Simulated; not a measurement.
Mulliken charges of `N#CC=C=O` from ωB97M-V/def2-TZVPP (PBE0-D4/def2-TZVP geometry).

| atom | x (Å) | y (Å) | z (Å) | charge (e) |
| --- | --- | --- | --- | --- |
| N1 | 0.313 | -2.218 | 0.738 | -0.031 |
| C2 | 0.293 | -1.094 | 0.484 | -0.184 |
| C3 | 0.290 | 0.284 | 0.191 | -0.101 |
| C4 | -0.575 | 0.799 | -0.667 | 0.262 |
| O5 | -1.316 | 1.267 | -1.406 | -0.093 |
| H6 | 0.995 | 0.961 | 0.659 | 0.146 |

**Question.** By hand: the dipole of these point charges (1 e Å = 4.8032 D).

**Answer.** Σ q r = (0.024, 0.473, -0.079) e Å, of length 0.480 e Å = 2.31 D.

**Question.** How does the dipole of the full density compare? (An estimate is asked.)

**Answer.** The program gave: (0.067, 0.764, -0.103) e Å, 3.72 D; the point charges give 0.62 times that, at 3° from its direction.

Point charges leave out the atoms' own dipoles, such as those of lone pairs, and Mulliken's split depends on the basis, so the two needn't agree.

Wall-clock times of runs on this molecule (6 atoms): PBE0-D4/def2-TZVPP single point, 1 s; PBE0-D4/def2-TZVP vibrational analysis, 32 s. They ran on 4 threads of Arm Neoverse V1. The hosts were shared with other jobs. The program was a development build.
